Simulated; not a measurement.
Input:
A basis named .json is the Basis Set Exchange file of that set.

Input:
```yaml
crystal:
  periodic: [false, false, false]
  atoms:
    - {symbol: C, position_ang: [0.00171763, -0.00263817, 0.32505308]}
    - {symbol: F, position_ang: [-0.01708335, 1.26042782, -0.06192073]}
    - {symbol: F, position_ang: [1.09904525, -0.61482395, -0.08303830]}
    - {symbol: F, position_ang: [-1.08310698, -0.64384509, -0.07174301]}
basis:
  gaussian:
    orbitals: def2-QZVPP.json
hamiltonian:
  xc: {name: PBE0}
magnetization: {spin_polarized: true, initial_magnetization: 1}
```

Problem. What final total energy does it print?

Solution. -337.40981 Eh (PBE0/def2-QZVPP). The basis has 228 functions.

It need not be the lowest isomer of its formula.
